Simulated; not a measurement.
# How the smallest direct gap on the k points sampled of rock-salt KF moves with the method

No measured value is used here.

```
level (code)                   value (eV)
-----------------------------  ----------
LDA                         5.81
BLYP                        6.22
PBE                         6.18
PBEsol                       ___
r²SCAN                      6.83
B3LYP (VWN-RPA form)        8.39
HSE06                       8.18
Hartree–Fock                 ___
G0W0@PBE0                    ___
```

Task: Complete the blanks.

Result: 
- PBEsol, value (eV): 6.05
- Hartree–Fock, value (eV): 17.50
- G0W0@PBE0, value (eV): 11.38 ± 0.010

Computed values are for a static lattice.  A ± on a computed value is a rough bar: the spread of its extrapolation, a floor set from checks against published values, or a statistical error. G0W0@PBE0: GW on a hybrid start was not checked against another program. Values are at the measured cell. Cutoffs and k meshes differ between the levels. The program's density-functional and Hartree–Fock values are scalar-relativistic unless marked +SOC, with PAW data made under PBE.
